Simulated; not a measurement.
`FC=C(F)F` + H₂ → `F/C=C/F` + H–F at 298.15 K and 1 bar (hydrogenolysis of a C–F bond).

Isolated molecules relaxed with PBE0-D4/def2-TZVP; ΔE leaves out vibrations. CBS: MP2 limit from def2 TZ/QZ plus the TZ coupled-cluster correction, frozen cores. This one scheme is used for every species.

```csv
species,CCSD(T)/CBS energy (Eh),H − E (kJ/mol),S (J/(mol·K))
`FC=C(F)F`,-376.01861,92.1,291.6
H₂,-1.17544,35.1,130.4
`F/C=C/F`,-276.83639,109.9,267.4
H–F,-100.39570,33.5,173.6
```

H − E and S are ideal-gas, rigid-rotor, harmonic terms from PBE0-D4/def2-TZVP. For small species the MP2-based limit differs from directly extrapolated CCSD(T) by up to some mEh (0.8 for H₂); such offsets cancel only in part. 1 Eh = 2625.50 kJ/mol, R = 8.31446 J/(mol·K).

Q: By hand: ΔE, ΔH, ΔS and ΔG.

A: ΔE = (-276.83639) + (-100.39570) − (-376.01861) − (-1.17544) = -0.03804 Eh = -99.9 kJ/mol. Δ(H − E) = 109.9 + 33.5 − 92.1 − 35.1 = 16.2, so ΔH = -83.7 kJ/mol. ΔS = 267.4 + 173.6 − 291.6 − 130.4 = 19.0 J/(mol·K). ΔG = -83.7 − 298.15 × (19.0)/1000 = -89.4 kJ/mol.

Q: By hand: the equilibrium constant, and the temperature at which ΔG would vanish if ΔH and ΔS stayed fixed.

A: log₁₀ K = −ΔG/(RT ln 10) = 15.7. ΔH and −TΔS have one sign here, so there is no such temperature.

ΔH outweighs TΔS. A doubt of 5 kJ/mol in ΔE shifts log₁₀ K by 0.9 here. These are equilibria of isolated gas molecules and say nothing of rates. Largest T1 diagnostic: 0.013 (customary marks: 0.02 for closed shells, 0.045 for open ones).

Wall times of runs on species here (2 to 6 atoms): PBE0-D4/def2-TZVP relaxation (4 runs), 0.15 to 12 s each; PBE0-D4/def2-TZVP vibrational analysis (4 runs), 0.15 to 42 s each. They ran on 2 to 4 threads of Intel Xeon Platinum 8488C (where recorded). Some hosts were shared with other jobs. The program was a development build.
